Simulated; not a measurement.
Species: CCl$_{3}$ (charge -1, singlet). It need not be the lowest isomer of its formula. Whether it binds its extra electron was not tested at this geometry. 
Structure (B3LYP-D3(BJ)/def2-TZVP minimum search):
SMILES: Cl[C-](Cl)Cl
```xyz
4

C      0.0197    -0.0080     0.7335
Cl    -0.0125     1.7298    -0.0672
Cl     1.4996    -0.8543    -0.1359
Cl    -1.4940    -0.8727    -0.0557
```
Charge -1, spin multiplicity 1.

Total electronic energies in hartree. Correlated levels leave the core frozen unless marked. Spin-orbit coupling is left out. Non-relativistic. Basis-set limits of correlation are two-point, X^-3; Hartree-Fock from the larger set. The bracket is a focal-point correction in the basis named.

| level | program | energy (Eh) |
|---|---|---|
| HF/STO-3G | unnamed code | -1401.03578 |
| HF/cc-pV(D+d)Z | unnamed code | -1416.34762 |
| HF/cc-pV(Q+d)Z | unnamed code | -1416.41800 |
| RI-HF/cc-pV(T+d)Z | unnamed code | -1416.40269 |
| RI-HF/aug-cc-pV(Q+d)Z | unnamed code | -1416.41979 |
| PBE0-D4/def2-TZVP | unnamed code + dftd4 | -1418.26555 |
| B2GP-PLYP-D4/def2-TZVPD | unnamed code + dftd4 | -1418.19725 |
| PBE-QIDH/def2-TZVPD | unnamed code | -1418.00261 |
| MP2/cc-pV(T+d)Z | unnamed code | -1417.14671 |
| RI-MP2/aug-cc-pV(T+d)Z | unnamed code | -1417.17524 |
| SCS-MP2/aug-cc-pV(D+d)Z | unnamed code | -1416.95166 |
| SCS-MP2/cc-pVTZ | unnamed code | -1417.12541 |
| SCS-MP2/cc-pV(Q+d)Z | unnamed code | -1417.22353 |
| CCSD(T)/aug-cc-pV(T+d)Z | unnamed code | -1417.26199 |
| RI-MP2/CBS(aug-cc-pV(T+d)Z,aug-cc-pV(Q+d)Z)+[CCSD(T)-MP2]/aug-cc-pV(T+d)Z | unnamed code | -1417.3775 |

Totals of different functionals don't rank their quality; only differences between species are comparable.
